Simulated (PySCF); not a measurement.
**CH5P (SMILES C=[PH3]): levels of theory compared**

Aim: a comparison of 6 runs (B3LYP/STO-3G, PBE/STO-3G, PBE0/STO-3G, SVWN5/STO-3G, wB97X-V/STO-3G, CCSDTQ/STO-3G) of CH5P. 

The calculation is run with PySCF 2.14.0.

1 further run of the same task is left out (set aside as unsound or not needed).

## (1) Starting point

The species is CH5P (7 atoms), meant as a singlet with charge 0. As SMILES, `C=[PH3]`. The C1–H3 distance was set to 1.632 Å, away from the relaxed value. At this shape a bond of the SMILES string is far longer than usual.

Bond lengths: C1–P2 1.692 Å, C1–H4 1.088 Å, P2–H5 1.426 Å, P2–H6 1.380 Å, P2–H7 1.380 Å. Angles: C1–P2–H5 137.6°, C1–P2–H6 109.7°, C1–P2–H7 109.8°, P2–C1–H4 110.8°, H5–P2–H6 96.2°, H5–P2–H7 96.2°, H6–P2–H7 102.0°. A long bond or contact: C1–H3 1.632 Å.

## (2) The energy at B3LYP/STO-3G (run 1)

File start.xyz:

```xyz
7

C     -0.633451    -0.690515     0.555046
P     -0.202671     0.889695     0.129406
H      0.421910    -1.770040    -0.065370
H     -1.653761    -0.909185     0.246636
H     -0.054401     1.656055    -1.064444
H     -1.023201     1.787455     0.782016
H      1.034949     1.195495     0.657506
```

File job.py:

```python
from pyscf import gto, dft

molecule = gto.M(
    atom='start.xyz',
    basis='sto-3g',
    verbose=3,
    spin=0,
    charge=0,
    max_memory=1860,
)

calc0 = dft.RKS(molecule, xc='b3lyp')
calc0.conv_tol = 1e-10
calc0.grids.level = 5
calc0.kernel()
if not calc0.converged:
    calc0 = calc0.newton().run(calc0.mo_coeff, calc0.mo_occ)

etot = calc0.e_tot
print('E(%s) = %.9f' % ('B3LYP', etot))
```

On the command line:

```sh
OMP_NUM_THREADS=1 python job.py
```

The program printed:

```text
converged SCF energy = -377.873808315866
E(B3LYP) = -377.873808316
```

Wall time 3.3 s (1 thread of Arm Neoverse V2, shared host); peak memory 0.2 GiB.

## (3) The energy at PBE/STO-3G (run 2)

File run.py:

```python
from pyscf import gto, dft

molecule = gto.M(
    atom=[
    ('C', (-0.633451, -0.690515, 0.555046)),
    ('P', (-0.202671, 0.889695, 0.129406)),
    ('H', (0.421910, -1.770040, -0.065370)),
    ('H', (-1.653761, -0.909185, 0.246636)),
    ('H', (-0.054401, 1.656055, -1.064444)),
    ('H', (-1.023201, 1.787455, 0.782016)),
    ('H', (1.034949, 1.195495, 0.657506)),
],
    charge=0,
    spin=0,
    basis='sto-3g',
    verbose=3,
    max_memory=1860,
)

calc0 = dft.RKS(molecule)
calc0.xc = 'pbe'
calc0.conv_tol = 1e-10
calc0.grids.level = 5
calc0.kernel()
if not calc0.converged:
    calc0 = calc0.newton().run(calc0.mo_coeff, calc0.mo_occ)

etot = calc0.e_tot
print('Final energy', etot)
```

On the command line:

```sh
OMP_NUM_THREADS=1 python run.py
```

The program printed:

```text
converged SCF energy = -377.640672132805
Final energy -377.64067213280543
```

It took 3 s on 1 thread of Arm Neoverse V2, shared host; peak memory 0.2 GiB.

Run 3 isn't shown in full; the table further down has it.

## (4) The energy at SVWN5/STO-3G (run 4)

File run.py:

```python
from pyscf import gto, dft

molecule = gto.Mole()
molecule.atom = [
    ('C', (-0.633451, -0.690515, 0.555046)),
    ('P', (-0.202671, 0.889695, 0.129406)),
    ('H', (0.421910, -1.770040, -0.065370)),
    ('H', (-1.653761, -0.909185, 0.246636)),
    ('H', (-0.054401, 1.656055, -1.064444)),
    ('H', (-1.023201, 1.787455, 0.782016)),
    ('H', (1.034949, 1.195495, 0.657506)),
]
molecule.basis = 'sto-3g'
molecule.max_memory = 1860
molecule.verbose = 3
molecule.spin = 0
molecule.charge = 0
molecule.build()

myscf = dft.RKS(molecule)
myscf.xc = 'svwn'
myscf.conv_tol = 1e-10
myscf.grids.level = 5
myscf.kernel()
if not myscf.converged:
    myscf = myscf.newton().run(myscf.mo_coeff, myscf.mo_occ)

e_final = myscf.e_tot
print('Final energy', e_final)
```

On the command line:

```sh
OMP_NUM_THREADS=1 python run.py
```

The program printed:

```text
converged SCF energy = -376.160941680598
Final energy -376.16094168059783
```

It took 2.1 s on 1 thread of Arm Neoverse V2, shared host; peak memory 0.14 GiB.

Run 5 isn't shown in full; the table further down has it.

## (5) The energy at CCSDTQ/STO-3G (run 6)

File calc.py:

```python
from pyscf import gto, cc

molecule = gto.M(
    atom='''
C     -1.197049    -1.304884     1.048885
P     -0.382993     1.681280     0.244542
H      0.797294    -3.344891    -0.123531
H     -3.125155    -1.718111     0.466074
H     -0.102803     3.129490    -2.011508
H     -1.933570     3.377800     1.477796
H      1.955770     2.259158     1.242506
''',
    spin=0,
    verbose=4,
    basis='sto-3g',
    unit='bohr',
    max_memory=1860,
    charge=0,
)

hf = molecule.RHF()
hf.conv_tol = 1e-10
hf.kernel()
if not hf.converged:
    hf = hf.newton().run(hf.mo_coeff, hf.mo_occ)

mycc = cc.CCSDTQ(hf, frozen=6)
mycc.kernel()
etot = mycc.e_tot
print('E(%s) = %.9f' % ('CCSDTQ', etot))
```

On the command line:

```sh
OMP_NUM_THREADS=1 python calc.py
```

The program printed:

```text
PySCF version 2.14.0

[... 61 lines left out ...]
converged SCF energy = -376.920791968973
[... 19 lines left out ...]
Init t2, MP2 energy = -377.035867046338  E_corr(MP2) -0.115075077365
[... 17 lines left out ...]
RCCSDTQ converged
[... 3 lines left out ...]
E(CCSDTQ) = -377.087932656
```

It took 25 s on 1 thread of Arm Neoverse V2, shared host; peak memory 0.17 GiB.

## (6) Overview of the runs

```
run           level  nlc grid  integration grid  energy (Eh)  dipole moment (D) of the reference  HOMO energy (eV)  LUMO energy (eV)  wall time
  1    B3LYP/STO-3G         –                 5  -377.873808                                3.37             -1.46              4.50      3.3 s
  2      PBE/STO-3G         –                 5  -377.640672                                3.14             -0.38              3.53        3 s
  3     PBE0/STO-3G         –                 5  -377.687197                                3.44             -1.54              4.93      2.9 s
  4    SVWN5/STO-3G         –                 5  -376.160942                                3.19             -0.08              3.81      2.1 s
  5  wB97X-V/STO-3G         1                 5  -377.798005                                3.64             -3.82              7.41       22 s
  6   CCSDTQ/STO-3G         –                 –  -377.087933                                4.29             -4.70              9.96       25 s
```

## (7) Outcome

| quantity | value |
| --- | --- |
| run 6: total energy | -377.08793 Eh |
| run 6: dipole moment (Hartree–Fock density) | 4.29 D |
| run 6: HOMO energy (Hartree–Fock orbitals) | -4.70 eV |
| run 6: LUMO energy (Hartree–Fock orbitals) | 9.96 eV |
| run 6: HOMO–LUMO gap (Hartree–Fock orbitals) | 14.66 eV |
| run 6: correlation energy (6 core orbitals frozen) | -167.1 mEh |
| run 6: T1 diagnostic | 0.020 |

Over runs 1, 2, 3, 4, 5 the dipole moment (its size) runs from 3.14 D (PBE/STO-3G) to 3.64 D (wB97X-V/STO-3G). Over runs 1, 2, 3, 4, 5 the HOMO–LUMO gap runs from 3.89 eV (SVWN5/STO-3G) to 11.23 eV (wB97X-V/STO-3G). Totals of different functionals can't be ranked against each other. In runs 1, 2, 3, 4, 5, 6 the basis is minimal, so the values are rough. All runs together took 58 s, the longest 25 s.
